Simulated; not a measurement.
# ClLi: ladder of basis sets

How does the energy of ClLi converge with the basis? A script is to give a ladder of basis sets; the system is ClLi.

All numbers are computed with an electronic-structure code, driven from Python. The levels of theory stand in the script.

**1. The system**

Bond lengths: Li1–Cl2 2.289 Å.

The script holds or builds the structure itself.

**2. The code**

The input, clli.py:

```python
'''Basis-set convergence for ClLi.'''

import dft as az

geometry_ang = [
    ('Li', (0.9891, -0.3781, 0.4918)),
    ('Cl', (-0.9596, 0.3179, -0.4877)),
]
clli = az.Crystal.molecule()
for symbol, xyz in geometry_ang:
    clli = clli.atom(symbol, xyz)

base = (
    clli.calculation()
    .functional('b3lyp', dispersion='d4')
    .accuracy('medium')
)

energies = {}
for basis in ['STO-3G', '6-31G', '6-31G*', 'def2-SVP', 'def2-SVPD', 'def2-TZVP', 'def2-TZVPP']:
    summary = base.basis(gaussian=basis).run(threads=1, pin='off').report
    size = summary['n_frozen'] + summary['n_occupied'][0] + summary['n_virtual'][0]
    energies[basis] = (summary['reference_energy_ev'] / 27.211386246, summary['free_energy_ev'] / 27.211386246)
    print(f'{basis:14s} {size:4d} orbitals  reference {energies[basis][0]:14.6f} Ha  total {energies[basis][1]:14.6f} Ha')

last = energies['def2-TZVPP'][1]
for basis, (_, total) in energies.items():
    print(f'{basis:14s} lies {27.211386 * (total - last):9.4f} eV above def2-TZVPP')
```

**3. The calls as engine input**

The engine receives this input (first run):

```yaml
crystal:
  periodic: [false, false, false]
  atoms:
    - { symbol: Li, position_ang: [0.9891, -0.3781, 0.4918] }
    - { symbol: Cl, position_ang: [-0.9596, 0.3179, -0.4877] }
accuracy: medium
basis:
  gaussian:
    orbitals: STO-3G
hamiltonian:
  xc: b3lyp
  dispersion: d4
```

**4. Running it**

Run with:

```console
> python clli.py
```

What it wrote:

```text
STO-3G           14 orbitals  reference    -462.653164 Ha  total    -462.653960 Ha
6-31G            22 orbitals  reference    -467.780733 Ha  total    -467.781530 Ha
6-31G*           34 orbitals  reference    -467.789784 Ha  total    -467.790580 Ha
def2-SVP         27 orbitals  reference    -467.652590 Ha  total    -467.653387 Ha
def2-SVPD        39 orbitals  reference    -467.672222 Ha  total    -467.673018 Ha
def2-TZVP        51 orbitals  reference    -467.823179 Ha  total    -467.823975 Ha
def2-TZVPP       61 orbitals  reference    -467.824416 Ha  total    -467.825213 Ha
STO-3G         lies  140.7169 eV above def2-TZVPP
6-31G          lies    1.1887 eV above def2-TZVPP
6-31G*         lies    0.9424 eV above def2-TZVPP
def2-SVP       lies    4.6756 eV above def2-TZVPP
def2-SVPD      lies    4.1414 eV above def2-TZVPP
def2-TZVP      lies    0.0337 eV above def2-TZVPP
def2-TZVPP     lies    0.0000 eV above def2-TZVPP
```

Run time: 1.8 s. Hardware: 1 thread of AMD EPYC 9R45 (Zen 5), shared host; peak memory 0.16 GiB.

**5. Inputs of later runs**

The engine's inputs for some of the other runs:

Run 4, against run 1:

```diff
@@ -9 +9 @@
-    orbitals: STO-3G
+    orbitals: def2-SVP
```

Run 5, against run 1:

```diff
@@ -9 +9 @@
-    orbitals: STO-3G
+    orbitals: def2-SVPD
```

Run 6, against run 1:

```diff
@@ -9 +9 @@
-    orbitals: STO-3G
+    orbitals: def2-TZVP
```

**6. The engine's runs**

The 7 runs, in the order started:

```
run       basis  energy (eV)  SCF cycles  CPU time (s)
  1      STO-3G  -12589.4556          19          0.18
  2       6-31G  -12728.9839          12          0.17
  3      6-31G*  -12729.2302          12          0.21
  4    def2-SVP  -12725.4969          12          0.17
  5   def2-SVPD  -12726.0311          12          0.24
  6   def2-TZVP  -12730.1389          11           0.2
  7  def2-TZVPP  -12730.1726          13          0.25
```

**7. Outcome**

| quantity | value |
| --- | --- |
| runs compared | 7 |
| change of the total from set to set | -139.528, -0.246, +3.733, -0.534, -4.108, -0.034 eV |

**Reading.** Against STO-3G: 6-31G -5127.6 mHa, 6-31G* -5136.6 mHa, def2-SVP -4999.4 mHa, def2-SVPD -5019.1 mHa, def2-TZVP -5170.0 mHa and def2-TZVPP -5171.3 mHa. Reading the output:
- The geometry is a force-field or estimated start, not a minimum of this method, and the last set is no limit. Much of the fall in a total is atomic energy, which cancels in bond and reaction energies.
- Total less reference energy is the dispersion correction.
- b3lyp holds the VWN-RPA fit, as in Gaussian; the form of ORCA and Turbomole is b3lyp5.
- Totals across families of basis sets mostly measure their core functions.
